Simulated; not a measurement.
A nudged elastic band was laid between two geometries of CH5BO + H2 (10 atoms, charge 0, multiplicity 1).

These are results of RKS B3LYP-D4/cc-pVDZ, not measurements.

```json
{
  "movable images": "9",
  "climbing image": "yes",
  "spring": "5.0 eV/Å²",
  "optimiser": "quadratic models (default)",
  "start path": "through a guess of the saddle point",
  "force threshold": "0.05 eV/Å",
  "iteration limit": "60",
  "end points": "relaxed"
}
```

Initial state:

```xyz
10
Properties=species:S:1:pos:R:3
B -0.307 -0.320 -0.180
O -0.274 0.515 0.895
H -1.156 0.796 1.181
H 0.779 -0.694 -0.559
C -1.632 -0.769 -0.893
H -1.698 -1.872 -0.917
H -2.561 -0.379 -0.441
H -1.610 -0.454 -1.954
H 1.218 3.051 2.247
H 0.978 2.407 1.916
```

Final state:

```xyz
10
Properties=species:S:1:pos:R:3
B -0.062 0.456 -0.154
O -0.257 0.353 1.608
H -1.066 0.841 1.835
H 1.013 -0.104 -0.263
C -1.340 -0.307 -0.718
H -1.385 -1.371 -0.427
H -2.305 0.162 -0.443
H -1.301 -0.284 -1.823
H -0.030 1.667 -0.316
H 0.470 0.868 1.996
```

Task: Which bonds break or form, and what moves?

Result: Bonds broken: H9–H10. Bonds formed: B1–H9, O2–H10. CH5BO + H2 becomes CH7BO.

Task: Give the energies along the band, and the barrier.

Result: The run converged. The highest image is number 7 of 0 to 10, 42.4 kcal/mol above the first end and 21.2 kcal/mol above the last; the last end lies 21.2 kcal/mol above the first. Neighbouring images differ by up to 1.4 eV, so the band resolves the path poorly. A vibrational analysis at the climbing image gives one clearly imaginary mode, 1339i cm⁻¹: a first-order saddle point. The orbitals stay closed-shell, which can raise the energy where a bond breaks towards radicals; this wasn't checked here.

```csv
image,path coordinate (Å),energy (kcal/mol),H9–H10 (Å),B1–H9 (Å),O2–H10 (Å)
0,0.00,0.0,0.76,4.42,2.49
1,0.83,0.1,0.76,4.30,2.51
2,1.66,0.3,0.76,4.12,2.56
3,2.49,0.4,0.76,3.86,2.62
4,3.32,0.7,0.76,3.45,2.71
5,4.15,1.8,0.76,2.83,2.60
6,4.98,10.4,0.76,2.10,2.04
7,5.81,42.4,1.02,1.38,1.27
8,6.44,25.0,1.74,1.24,0.98
9,7.08,21.5,2.31,1.22,0.97
10,7.71,21.2,2.50,1.22,0.97
```

Task: What is the geometry of the highest image?

Result: 
```xyz
10
Properties=species:S:1:pos:R:3
B -0.006 0.221 0.095
O -0.113 0.324 1.692
H -1.051 0.302 1.938
H 1.066 -0.238 -0.205
C -1.335 -0.219 -0.642
H -1.522 -1.294 -0.463
H -2.236 0.333 -0.317
H -1.252 -0.093 -1.735
H 0.152 1.590 -0.029
H 0.033 1.355 0.960
```

Run time: 7 min on 1 thread of Arm Neoverse V2 (shared host), peak memory 0.13 GiB.
